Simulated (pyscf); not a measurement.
•H₂C–CH=O (SMILES [CH2]C=O) + H₂O (SMILES O) → HO–CH•–CH₂–OH (SMILES O[CH]CO), an addition across a multiple bond or ene-type step (doublet surface; H–O broken, C–O, H–O formed). Optimised with ωB97X-D3(BJ)/def2-SVP in PySCF. Energies in kcal/mol from the separated reactants.

Small-basis levels: PySCF, no dispersion term, spherical d functions. Open shells are spin-unrestricted. 

Task: Quick HF/STO-3G single points give ΔE‡ = 53.4 kcal/mol and ΔE = -18.7 kcal/mol. What does ωB97M-D3(BJ)/def2-TZVP give, and how far is the quick result from it?

Result: ωB97M-D3(BJ)/def2-TZVP gives ΔE‡ = 26.8 kcal/mol and ΔE = -1.9 kcal/mol. HF/STO-3G lies 26.5 kcal/mol over it in the barrier and 16.8 kcal/mol under it in the reaction energy, so on this step it does not hold to within 3.0 kcal/mol. ωB97M-D3(BJ)/def2-TZVP has limits of its own. On the reactant side the descent ends in a complex, 6.9 kcal/mol under the separated species and 34.3 kcal/mol under the saddle at ωB97X-D3(BJ)/def2-TZVP. •H₂C–CH=O lies 6.7 kcal/mol over its isomer H₃C–C•=O (electronic energy, ωB97M-D3(BJ)). This is the saddle that the search found; another between the same sides may lie lower.
